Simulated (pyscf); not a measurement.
# Addition across a multiple bond or ene-type step: O=Nb(OH)(OH)–OH + NH₃ → H₂N–Nb(OH)(OH)(OH)–OH

Gas phase, singlet surface, charge 0. Bonds broken: N9–H10. Bonds formed: O1–H10, Nb2–N9. Structures and frequencies: ωB97X-D3(BJ)/def2-SVP in PySCF.

Transition state (Å):

```xyz
12

O     -0.4377    -1.0717     1.3922
Nb    -1.1522    -0.3866    -0.1458
O      0.0489    -0.0674    -1.5724
O     -2.6499     0.7546     0.0458
O     -2.0254    -1.8831    -0.8310
H      0.8032     0.5273    -1.6134
H     -2.7070     1.6065     0.4879
H     -2.4659    -2.6785    -1.1325
N     -0.0208     1.2361     0.9219
H     -0.0132    -0.0671     1.5891
H     -0.4959     2.0114     1.3819
H      0.8570     1.6076     0.5614
```

One imaginary mode, 953i cm⁻¹; descent along it reached the two sides named, in the forms told below.

```json
[
 {"bond": "N9–H10", "change": "breaks", "reactant side (Å)": "1.020", "saddle": "1.464", "product side": "3.7"},
 {"bond": "O1–H10", "change": "forms", "reactant side (Å)": "2.9", "saddle": "1.108", "product side": "0.961"},
 {"bond": "Nb2–N9", "change": "forms", "reactant side (Å)": "2.378", "saddle": "2.248", "product side": "1.976"}
]
```

Electronic energies relative to the separated reactants (kcal/mol):

| level | barrier | reaction energy | reverse barrier |
|---|---|---|---|
| ωB97X-D3(BJ)/def2-TZVP | 22.5 | +2.1 | 20.4 |
| PBE/def2-TZVP | 22.7 | +6.4 | 16.3 |
| r²SCAN/def2-TZVP | 20.7 | +1.8 | 18.8 |
| B3LYP-D3(BJ)/def2-TZVP | 23.4 | +3.1 | 20.2 |
| PBE0-D3(BJ)/def2-TZVP | 21.6 | +2.8 | 18.8 |
| M06-2X/def2-TZVP | 21.2 | -0.3 | 21.6 |
| ωB97M-D3(BJ)/def2-TZVP | 24.1 | +3.9 | 20.1 |
| HF/def2-TZVP | 34.3 | +4.6 | 29.6 |

With ωB97M-D3(BJ)/def2-TZVP energies and thermal terms (ideal gas, 1 atm, RRHO with modes under 100 cm⁻¹ raised to 100, one conformer, R ln 2 for chiral ones without a mode under 150 cm⁻¹), in kcal/mol:

```json
[
 {"T (K)": "298", "ΔH‡": "22.0", "ΔG‡": "31.7", "ΔH": "+4.3", "ΔG": "+13.9"},
 {"T (K)": "600", "ΔH‡": "22.6", "ΔG‡": "41.3", "ΔH": "+5.7", "ΔG": "+23.0"},
 {"T (K)": "900", "ΔH‡": "23.4", "ΔG‡": "50.5", "ΔH": "+7.2", "ΔG": "+31.4"},
 {"T (K)": "1200", "ΔH‡": "24.3", "ΔG‡": "59.4", "ΔH": "+8.6", "ΔG": "+39.2"}
]
```

On the reactant side the descent ends in an adduct with a N–Nb contact (not fully relaxed), 16.3 kcal/mol under the separated species and 38.9 kcal/mol under the saddle at ωB97X-D3(BJ)/def2-TZVP. What is counted as formed (N–Nb) is already present as a longer contact in the reactant adduct; forming that adduct is a step of its own. This is the saddle that the search found; another between the same sides may lie lower. Elements past Kr carry the def2 core potentials, without spin-orbit coupling.
